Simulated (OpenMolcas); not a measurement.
# BH2ClO (SMILES OBCl), step by step, part 2 of 3

OpenMolcas 26.06. Earlier steps stand in the parts before.

## 5. The energy along one coordinate at SC-NEVPT2(2,2)/ANO-RCC-VDZP (DKH2, pt2 variant SC-NEVPT2) (run 4)

File step4.inp:

```
>>> COPY $CurrDir/step2.RasOrb $Project.RasOrb
>>> ForEach K in (1, 2, 3, 4, 5, 6, 7, 8, 9)
&GATEWAY
Coord
$CurrDir/point$K.xyz
Basis
ANO-RCC-VDZP
Group
NoSym
&SEWARD
&RASSCF
FileOrb
$Project.RasOrb
Spin
1
Nactel
2 0 0
Inactive
15
Ras2
2
OrbListing
Nothing
OrbAppear
Compact
&CASPT2
SC-NEVPT2
Frozen
7
>>> EndDo
```

Command:

```console
$ export MOLCAS_MEM=1860
$ pymolcas step4.inp > step4.log
```

Log:

```text
--- Start Module: gateway ---

                                              &GATEWAY

                       available to each process: 1.9 GB of memory, 1 thread

++    Symmetry information:
      ---------------------

                    Character Table for C1

                             E
                    a        1  x, y, xy, Rz, z, xz, Ry, yz, Rx, I
--

++    Basis set information:
      ----------------------

      Basis set label: O.ANO-RCC...3S2P1D.

      Electronic valence basis set:
      ------------------
      Associated Effective Charge   8.000000 au
      Associated Actual Charge      8.000000 au
      Nuclear Model: Point charge

      Shell  nPrim  nBasis  Cartesian Spherical Contaminant
         s      14       3        X
         p       9       2        X
         d       4       1                 X

      Basis set label: B.ANO-RCC...3S2P1D.

      Electronic valence basis set:
      ------------------
      Associated Effective Charge   5.000000 au
      Associated Actual Charge      5.000000 au
      Nuclear Model: Point charge

      Shell  nPrim  nBasis  Cartesian Spherical Contaminant
         s      14       3        X
         p       9       2        X
         d       5       1                 X

      Basis set label: CL.ANO-RCC...4S3P1D.

      Electronic valence basis set:
      ------------------
      Associated Effective Charge  17.000000 au
      Associated Actual Charge     17.000000 au
      Nuclear Model: Point charge

      Shell  nPrim  nBasis  Cartesian Spherical Contaminant
         s      17       4        X
         p      12       3        X
         d       5       1                 X

      Basis set label: H.ANO-RCC...2S1P.

      Electronic valence basis set:
      ------------------
      Associated Effective Charge   1.000000 au
      Associated Actual Charge      1.000000 au
      Nuclear Model: Point charge

      Shell  nPrim  nBasis  Cartesian Spherical Contaminant
         s       8       2        X
         p       4       1        X
--

++    Molecular structure info:
      -------------------------

                    ************************************************
                    **** Cartesian Coordinates / bohr, angstrom ****
                    ************************************************

     Center  Label                x              y              z                     x              y              z
        1      O1              -1.471993      -1.296976       0.087166             -0.778945      -0.686330       0.046126
        2      B2               0.875614      -0.387262       0.353239              0.463355      -0.204930       0.186926
        3      CL3              1.649646       2.699039      -0.654363              0.872955       1.428270      -0.346274
        4      H4              -2.633040      -0.125723      -0.681575             -1.393345      -0.066530      -0.360674
        5      H5               2.311702      -1.540316       1.187882              1.223300      -0.815100       0.628600

                    ***************************************
                    *    InterNuclear Distances / bohr    *
                    ***************************************

               1 O1            2 B2            3 CL3           4 H4            5 H5
    1 O1       0.000000
    2 B2       2.531725        0.000000
    3 CL3      5.124707        3.337610        0.000000
    4 H4       1.819567        3.667410        5.130441        0.000000
    5 H5       3.948055        2.022007        4.669509        5.472332        0.000000

                    *******************************************
                    *    InterNuclear Distances / angstrom    *
                    *******************************************

               1 O1            2 B2            3 CL3           4 H4            5 H5
    1 O1       0.000000
    2 B2       1.339731        0.000000
    3 CL3      2.711878        1.766187        0.000000
    4 H4       0.962874        1.940710        2.714913        0.000000
    5 H5       2.089221        1.070000        2.470998        2.895833        0.000000

                    **************************************
                    *    Valence Bond Angles / degree    *
                    **************************************
                          Atom centers                 Phi
                      2 B2       1 O1       4 H4       113.88
                      1 O1       2 B2       5 H5       119.81

           ***************************************************************
           *              Valence Dihedral Angles / degree               *
           ***************************************************************
                    Atom centers                       Phi1     Phi2     Theta
           4 H4       1 O1       2 B2       5 H5        113.88   119.81  -180.00
--

            Nuclear Potential Energy             85.20097705 au

--- Stop Module: gateway /rc=_RC_ALL_IS_WELL_ ---

--- Start Module: seward ---

                                              &SEWARD

                       available to each process: 1.9 GB of memory, 1 thread

[... 120 lines left out ...]
                                         RASSCF iterations: Energy and convergence statistics
[... 22 lines left out ...]
      conf/sym  11     Coeff  Weight
[... 24 lines left out ...]
      Final state energy(ies):
[... 85 lines left out ...]
      Spin density orbitals for root   1 are written to the SPDORB.1 file
[... 93 lines left out ...]
      Reference energy:        -561.8353083026
[... 16 lines left out ...]
      Total energy:            -562.2394975226
[... 285 lines left out ...]
      Convergence after 10 iterations
[... 16 lines left out ...]
      Natural orbitals and occupation numbers for root  1
[... 23 lines left out ...]
::    RASSCF root number  1 Total energy:   -561.84539752
[... 94 lines left out ...]
 ###    WARNING: User changed nr of frozen orbitals.                         ###
[... 84 lines left out ...]
      Total energy:            -562.2490132227
[... 15 lines left out ...]
      Reference weight:           0.87768
[... 291 lines left out ...]
      Note: transformation to natural orbitals
[... 12 lines left out ...]
      *                                                    Final results                                                     *
[... 20 lines left out ...]
      Von Neumann Entropy (Root   1) =  0.08997
[... 139 lines left out ...]
      Imaginary shift                            0.00
[... 40 lines left out ...]
      Reference weight:           0.87737
[... 27 lines left out ...]
::    SC-NEVPT2 Root  1     Total energy:   -562.24458968
[... 280 lines left out ...]
      printout of CI-coefficients larger than  0.05 for root  1
[... 12 lines left out ...]
++    Final optimization conditions:
[... 46 lines left out ...]
      Dipole Moment (debye):
[... 128 lines left out ...]
 Compute H0 matrices for state    1
[... 29 lines left out ...]
  FINAL SC-NEVPT2 RESULT:
[... 204 lines left out ...]
      Nuclear repulsion energy =   83.14574947
[... 90 lines left out ...]
      energy=    -561.790870
[... 15 lines left out ...]
      RASSCF energy for state  1                   -561.79087045
[... 94 lines left out ...]
      Natural orbitals for root   1 are written to the RASORB.1 file
[... 92 lines left out ...]
  FINAL PC-NEVPT2 RESULT:
[... 15 lines left out ...]
      Reference energy:        -561.7908704476
[... 271 lines left out ...]
                                         RASSCF iterations: Energy and convergence statistics
[... 22 lines left out ...]
      conf/sym  11     Coeff  Weight
[... 24 lines left out ...]
      Final state energy(ies):
[... 85 lines left out ...]
      Spin density orbitals for root   1 are written to the SPDORB.1 file
[... 93 lines left out ...]
      Reference energy:        -561.7529580044
[... 16 lines left out ...]
      Total energy:            -562.1522972188
[... 278 lines left out ...]
      Convergence after  9 iterations
[... 16 lines left out ...]
      Natural orbitals and occupation numbers for root  1
[... 23 lines left out ...]
::    RASSCF root number  1 Total energy:   -561.71957429
[... 94 lines left out ...]
 ###    WARNING: User changed nr of frozen orbitals.                         ###
[... 84 lines left out ...]
      Total energy:            -562.1172266762
[... 15 lines left out ...]
      Reference weight:           0.87642
[... 284 lines left out ...]
      Note: transformation to natural orbitals
[... 12 lines left out ...]
      *                                                    Final results                                                     *
[... 20 lines left out ...]
      Von Neumann Entropy (Root   1) =  0.81706
[... 139 lines left out ...]
      Imaginary shift                            0.00
[... 40 lines left out ...]
      Reference weight:           0.87683
[... 27 lines left out ...]
::    SC-NEVPT2 Root  1     Total energy:   -562.09179723
[... 273 lines left out ...]
      printout of CI-coefficients larger than  0.05 for root  1
[... 12 lines left out ...]
++    Final optimization conditions:
[... 46 lines left out ...]
      Dipole Moment (debye):
[... 11 lines left out ...]
      LoProp population analysis for root number:  1
      -----------------------------------------------

++    LoProp analysis:
      ----------------

++    Static properties:
      ------------------

      LoProp Charges per center

                   O1       B2       CL3      H4       H5
      Nuclear      8.0000   5.0000  17.0000   1.0000   1.0000
      Electronic  -8.5226  -4.6990 -17.1327  -0.6416  -1.0041

      Total       -0.5226   0.3010  -0.1327   0.3584  -0.0041
--

      Natural Bond Order analysis for root number:  1

++    Natural Bond Order analysis
      ---------------------------
      Based on LoProp computed density
      -------------------------------------------------------------------------------------
      Atom A       Atom B       Bond Order
      -------------------------------------------------------------------------------------
      NBO located      0.998 non-bonded electrons on atom O1
      NBO located      0.994 non-bonded electrons on atom B2
      NBO located      1.009 non-bonded electrons on atom CL3
      NBO located      0.999 non-bonded electrons on atom CL3
      NBO located      1.000 non-bonded electrons on atom CL3
      NBO located      1.000 non-bonded electrons on atom CL3
      NBO located      1.000 non-bonded electrons on atom CL3
      NBO located      1.000 non-bonded electrons on atom CL3
      The remaining    9.014 electrons are to be considered as diffuse
--

--

      Average orbitals are written to the RASORB file
      Natural orbitals for root   1 are written to the RASORB.1 file
      Spin density orbitals for root   1 are written to the SPDORB.1 file

--- Stop Module: rasscf /rc=_RC_ALL_IS_WELL_ ---
--- Module rasscf spent 1 second ---

--- Start Module: caspt2 ---

                                              &CASPT2

                       available to each process: 1.9 GB of memory, 1 thread

 ###############################################################################
 ###    WARNING: User changed nr of frozen orbitals.                         ###
 ###############################################################################

++    Wave function specifications:
      -----------------------------

      Number of closed shell electrons          16
      Number of electrons in active shells       2
      Max number of holes in RAS1 space          0
      Max number of electrons in RAS3 space      0
      Number of inactive orbitals                8
      Number of active orbitals                  2
      Number of secondary orbitals              39
      Spin quantum number                      0.0
      State symmetry                             1
      Number of CSFs                             3
      Number of CASSCF root(s) available         1
      NEVPT2 state passed to geometry opt.       1
      A file JOBMIX will be created
      This is a CASSCF or RASSCF reference function
--

++    Orbital specifications:
      -----------------------

      Symmetry species                           1
                                                 a
      Frozen orbitals                            7
      Inactive orbitals                          8
      Active orbitals                            2
      Secondary orbitals                        39
      Deleted orbitals                           0
      Number of basis functions                 56
--

++    NEVPT2 specifications:
      ----------------------

      Type of calculation                        SS-NEVPT2
      Internal contraction for energies          partially and strongly contracted
                                                 (PC-NEVPT2 and SC-NEVPT2)
      Denominator threshold for SC-NEVPT2        1.00E-09
      Fock operator                              state-specific
      0th-order Hamiltonian                      DYALL
      IPEA shift                                 0.00
      Real shift                                 0.00
      Imaginary shift                            0.00
      The input orbitals will be transformed to quasi-canonical
--

--------------------------------------------------------------------------------
 Estimated memory requirements:
  POLY3 :                   250070
  RHS:                      282882
  SIGMA :                   306160
  PRPCTL:                        0
 Available workspace:    232489168

++ NEVPT2 computation for group   1

********************************************************************************
 Multi-State initialization phase begins for group   1
--------------------------------------------------------------------------------
********************************************************************************
 Compute H0 matrices for state    1
--------------------------------------------------------------------------------
--------------------------------------------------------------------------------
 H0 matrices have been computed.

********************************************************************************
  NEVPT2 EQUATION SOLUTION
--------------------------------------------------------------------------------

  Total nr of NEVPT2 parameters:
   Before reduction:       84245
   After  reduction:       80314

 Variance of |WF0>:       1.3358828550
-----------------------------------------------------------------------------------------------------------------------------

  FINAL PC-NEVPT2 RESULT:

      Reference energy:        -561.6859674922
      E2 (Non-variational):      -0.3943038345
      E2 (Variational):          -0.3943038345
      Total energy:            -562.0802713267
      Residual norm:              0.0000000000
      Reference weight:           0.87737

      Contributions to the PC-NEVPT2 correlation energy
      Active & Virtual Only:         -0.0001730792
      One Inactive Excited:          -0.0218559383
      Two Inactive Excited:          -0.3722748170

  FINAL SC-NEVPT2 RESULT:

      Reference energy:        -561.6859674922
      E2 (Non-variational):      -0.3942864078
      E2 (Variational):          -0.3942864078
      Total energy:            -562.0802539000
      Residual norm:              0.0000000000
      Reference weight:           0.87740

      Contributions to the SC-NEVPT2 correlation energy
      Active & Virtual only:         -0.0001730814
      One Inactive Excited:          -0.0218396641
      Two Inactive Excited:          -0.3722736623

   (Skip denominator check etc. with SC-NEVPT2 wavefunction)

   (Skipping property calculation,
    use PROP keyword to activate)
--

  Total SC-NEVPT2 energies:
::    SC-NEVPT2 Root  1     Total energy:   -562.08025390

  A NEW JOBIPH FILE NAMED 'JOBMIX' IS PREPARED.
********************************************************************************
--- Stop Module: caspt2 /rc=_RC_ALL_IS_WELL_ ---

>>> END FOREACH

.##################.
.# Happy landing! #.
.##################.

    Timing: Wall=75.44 User=67.81 System=7.45
```

Run time: 76 s. Hardware: 1 thread of Intel Xeon Platinum 8259CL at 2.50GHz (Skylake/Cascade Lake), shared host; peak memory 0.39 GiB.

The scan, from its lowest point:

```
H5–B2 (Å)  energy (kJ/mol)
    1.070             24.9
    1.189              0.0
    1.308             11.6
    1.486             62.3
    1.724            150.4
    2.021            253.9
    2.378            346.1
    2.853            412.7
    3.566            443.0
```

(Part 2 of 3 ends here.)
